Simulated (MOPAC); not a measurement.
**AM1 run of C2H4FO (SMILES [O]CCF)**

What is the vertical ionisation energy of C2H4FO at AM1? 

The results are computed with MOPAC 23.2.5.

18 further runs of the same task are left out: 2 that didn't finish, 16 set aside as unsound or not needed.

**1. The structure to begin with**

The species is C2H4FO (8 atoms), meant as a doublet with charge 0. As SMILES, `[O]CCF`. Geometry: optimised at AM1. This is one conformer, not always the lowest.

Bond lengths: O1–C2 1.349 Å, C2–C3 1.539 Å, C3–F4 1.380 Å, C2–H5 1.133 Å, C2–H6 1.133 Å, C3–H7 1.124 Å, C3–H8 1.124 Å. Some angles: O1–C2–C3 112.4°, C2–C3–F4 110.9°, O1–C2–H5 108.7°, O1–C2–H6 108.7°, C3–C2–H5 110.2°, C3–C2–H6 110.2°, C2–C3–H7 109.5°, C2–C3–H8 109.6°, F4–C3–H7 109.1°, F4–C3–H8 109.0°.

**2. The harmonic vibrations at AM1**

Input file mol.mop:

```
am1 uhf thermo(200,600,200) force aux(precision=6) threads=1
C2H4FO

O -1.045519 1 1.320613 1 0.674052 1
C -0.074096 1 0.816360 1 -0.115340 1
C -0.268071 1 -0.683806 1 -0.399369 1
F 0.734431 1 -1.164759 1 -1.216440 1
H 0.927778 1 0.994474 1 0.383276 1
H -0.055935 1 1.399696 1 -1.086659 1
H -1.260518 1 -0.846299 1 -0.901704 1
H -0.257893 1 -1.254848 1 0.568859 1
```

Run with:

```
$ mopac mol.mop
```

mol.out:

```text
MOPAC v23.2.5
AM1 CALCULATION RESULTS
[...]
           Empirical Formula: C2 H4 O F  =     8 atoms
      MOLECULAR POINT GROUP   :   Cs
[...]
 DIPOLE           X         Y         Z       TOTAL
 POINT-CHG.     0.069    -0.363    -0.011     0.369
 HYBRID         0.224     0.028    -0.001     0.226
 SUM            0.293    -0.335    -0.011     0.446
          GRADIENT NORM =   0.13497
[...]
          ZERO POINT ENERGY      37.916 KCAL/MOL
[...]
 FREQUENCY            70.56         C 2 -- C 3         +22.9% (772.2%)      0.0%
[...]
 FREQUENCY           358.68         C 3 -- F 4         +17.5% (151.9%)      0.1%
[...]
 FREQUENCY          2939.41         C 2 -- H 6         +48.3% ( 71.6%)     98.0%
[...]
 FREQUENCY          3013.81         C 3 -- H 7         +48.2% ( 71.6%)     97.7%
[...]
 FREQUENCY          3022.64         C 2 -- H 5         +48.5% ( 68.3%)     97.5%
[...]
 FREQUENCY          3076.59         C 3 -- H 8         +48.4% ( 68.6%)     96.7%
[...]
   TEMP. (K)   PARTITION FUNCTION   H.O.F.    ENTHALPY  HEAT CAPACITY ENTROPY
                                   KCAL/MOL   CAL/MOLE    CAL/K/MOL  CAL/K/MOL
 298.00  VIB.     0.4827D+01                  1001.9678     7.2862     6.4908
         ROT.     0.3871D+05                   888.2803     2.9808    23.9733
         INT.     0.1869D+06                  1890.2481    10.2670    30.4641
         TRA.     0.4840D+27                  1480.4672     4.9680    38.3410
         TOT.                      -64.704    3370.7153    15.2350    68.8051
 200.00  VIB.     0.2796D+01                   439.7376     4.3271     4.2420
         ROT.     0.2128D+05                   596.1613     2.9808    22.7847
[...]
           FORCE CONSTANT IN CARTESIAN COORDINATES (Millidynes/A)
    ATOM   CHEMICAL       X               Y               Z
   NUMBER   SYMBOL  FORCE CONSTANT  FORCE CONSTANT  FORCE CONSTANT
      1       O        9.955764        0.917135        0.377161
      2       C       10.577150        7.603989        6.219408
      3       C       11.401687        7.950161        7.992788
      4       F       10.060949        0.944153        0.741989
      5       H        1.282175        1.763001        3.314292
      6       H        1.261689        1.750287        3.347492
      7       H        1.391797        1.826767        3.580221
      8       H        1.372568        1.813798        3.612420
[...]
 * JOB ENDED NORMALLY *
[...]
```

Wall time 0.5 s (1 thread of Arm Neoverse V1, shared host).

**3. The singlet cation: a single-point energy at AM1**

Input file c2h4fo.mop:

```
CHARGE=1 1SCF DISP SINGLET AM1 AUX(PRECISION=6) T=10M THREADS=1
energy of C2H4FO

O     -1.045519 +1     1.320613 +1     0.674052 +1
C     -0.074096 +1     0.816360 +1    -0.115340 +1
C     -0.268071 +1    -0.683806 +1    -0.399369 +1
F      0.734431 +1    -1.164759 +1    -1.216440 +1
H      0.927778 +1     0.994474 +1     0.383276 +1
H     -0.055935 +1     1.399696 +1    -1.086659 +1
H     -1.260518 +1    -0.846299 +1    -0.901704 +1
H     -0.257893 +1    -1.254848 +1     0.568859 +1
```

Run with:

```
$ mopac c2h4fo.mop
```

c2h4fo.out:

```text
MOPAC v23.2.5
AM1 CALCULATION RESULTS
[...]
           Empirical Formula: C2 H4 O F  =     8 atoms
      MOLECULAR POINT GROUP   :   Cs
[...]
     SCF FIELD WAS ACHIEVED
[...]
                              SUM =        203.53298 KCAL/MOL = FINAL HEAT OF FORMATION
          TOTAL ENERGY            =      -1104.04165 EV
          ELECTRONIC ENERGY       =      -2711.75230 EV
          CORE-CORE REPULSION     =       1607.71064 EV
          COSMO AREA              =         93.28 SQUARE ANGSTROMS
          COSMO VOLUME            =         75.43 CUBIC ANGSTROMS
          IONIZATION POTENTIAL    =         17.575266 EV
          HOMO LUMO ENERGIES (EV) =        -17.575-10.691
          NO. OF FILLED LEVELS    =         12
          MOLECULAR WEIGHT        =         63.0514         POINT GROUP:  Cs
[...]
                             CARTESIAN COORDINATES
   1    O       -1.045519000     1.320613000     0.674052000
   2    C       -0.074096000     0.816360000    -0.115340000
   3    C       -0.268071000    -0.683806000    -0.399369000
   4    F        0.734431000    -1.164759000    -1.216440000
   5    H        0.927778000     0.994474000     0.383276000
   6    H       -0.055935000     1.399696000    -1.086659000
   7    H       -1.260518000    -0.846299000    -0.901704000
   8    H       -0.257893000    -1.254848000     0.568859000
           Empirical Formula: C2 H4 O F  =     8 atoms
      MOLECULAR POINT GROUP   :   Cs
[...]
              NET ATOMIC CHARGES AND DIPOLE CONTRIBUTIONS
  ATOM NO.   TYPE          CHARGE      No. of ELECS.   s-Pop       p-Pop
    1          O           0.175731        5.8243     1.93878     3.88549
    2          C          -0.151774        4.1518     1.28633     2.86544
    3          C          -0.046871        4.0469     1.24242     2.80445
    4          F          -0.107395        7.1074     1.92654     5.18086
    5          H           0.388549        0.6115     0.61145
    6          H           0.388756        0.6112     0.61124
    7          H           0.176455        0.8235     0.82355
    8          H           0.176549        0.8235     0.82345
 DIPOLE           X         Y         Z       TOTAL
 POINT-CHG.    -0.233     3.895     1.264     4.102
 HYBRID         0.120     0.156    -0.037     0.201
 SUM           -0.113     4.051     1.227     4.235
[...]
 * JOB ENDED NORMALLY *
[...]
```

It took 0.02 s on 1 thread of Arm Neoverse V1, shared host.

**4. What came out**

Level: AM1.

| quantity | value |
| --- | --- |
| run 2, AM1: heat of formation | -64.7 kcal/mol |
| run 2, AM1: lowest harmonic wavenumber | 71 cm⁻¹ |
| run 2, AM1: highest harmonic wavenumber | 3077 cm⁻¹ |
| run 2, AM1: zero-point energy | 158.6 kJ/mol |
| singlet cation: total energy | -40.57278 Eh |
| singlet cation: HOMO energy | -17.57 eV |
| singlet cation: LUMO energy | -10.69 eV |
| singlet cation: HOMO–LUMO gap | 6.88 eV |
| singlet cation: heat of formation | 203.5 kcal/mol |
| vertical ionisation energy (to the singlet cation) | 11.632 eV |

Removing an electron at fixed nuclei costs 11.63 eV (268 kcal/mol). Only the singlet of the ionised species was computed; a triplet could lie lower. All 18 modes (run 2, AM1) are real, so the shape is a minimum at this level.
